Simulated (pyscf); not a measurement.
## Four-centre exchange: HO–SiH: [singlet] + hydrogen chloride (HCl) → HO–SiH: [singlet] + hydrogen chloride (HCl)

Gas phase, singlet surface, charge 0. Bonds broken: O1–H3, Cl5–H6. Bonds formed: O1–H6, H3–Cl5. Optimised with ωB97X-D3(BJ)/def2-SVP in PySCF. MP2 and CC: frozen core, UHF for open shells. ΔMP2 is the change of the MP2 total energy from the triple- to the quadruple-zeta basis.

Transition state (Å):

```xyz
6

O      0.5750     0.4875     0.0411
Si     1.3198     2.0071    -0.3211
H      0.8848    -0.4542     0.4198
H      0.0004     2.6080    -0.7876
Cl    -0.4207    -1.7897     0.6071
H     -0.3668     0.0035     0.0151
```

One imaginary mode, 1131i cm⁻¹; descent along it reached the two sides named, in the forms told below.

| bond | change | reactant side (Å) | saddle | product side |
|---|---|---|---|---|
| O1–H3 | breaks | 0.966 | 1.061 | 1.859 |
| Cl5–H6 | breaks | 1.298 | 1.889 | 3.8 |
| O1–H6 | forms | 1.852 | 1.059 | 0.965 |
| H3–Cl5 | forms | 3.8 | 1.877 | 1.298 |

Electronic energies relative to the separated reactants (eV):

```csv
level,barrier,reaction energy,reverse barrier
ωB97X-D3(BJ)/def2-TZVP,1.22,0.00,1.22
PBE/def2-TZVP,0.97,0.00,0.97
r²SCAN/def2-TZVP,1.06,0.00,1.06
B3LYP-D3(BJ)/def2-TZVP,1.09,0.00,1.09
PBE0-D3(BJ)/def2-TZVP,1.06,0.00,1.06
M06-2X/def2-TZVP,1.12,0.00,1.12
ωB97M-D3(BJ)/def2-TZVP,1.17,0.00,1.17
HF/def2-TZVP,1.66,0.00,1.66
MP2/def2-QZVPP,1.19,0.00,1.19
CCSD/def2-TZVPP,1.40,0.00,1.40
CCSD(T)/def2-TZVPP,1.33,0.00,1.33
CCSD(T)/def2-TZVPP + ΔMP2(QZVPP),1.27,0.00,1.27
```

With CCSD(T)/def2-TZVPP + ΔMP2(QZVPP) energies and thermal terms (ideal gas, 1 atm, RRHO with modes under 100 cm⁻¹ raised to 100, one conformer, R ln 2 for chiral ones without a mode under 150 cm⁻¹), in eV:

```csv
T (K),ΔH‡,ΔG‡,ΔH,ΔG
298,1.25,1.66,0.00,0.00
600,1.24,2.07,0.00,0.00
900,1.24,2.49,0.00,0.00
1200,1.26,2.90,0.00,0.00
```

On the reactant side the descent ends in a complex, 0.24 eV under the separated species and 1.45 eV under the saddle at ωB97X-D3(BJ)/def2-TZVP. On the product side the descent ends in a complex, 0.21 eV under the separated species and 1.43 eV under the saddle at ωB97X-D3(BJ)/def2-TZVP. The same reactants have a lower exit, to HO–Si:–Cl [singlet] + H₂ (barrier +0.07 eV at ωB97M-D3(BJ), against +1.17 eV here). This is the saddle that the search found; another between the same sides may lie lower. The CCSD(T) − MP2 part came from the unnamed code, without density fitting, on the same reference.
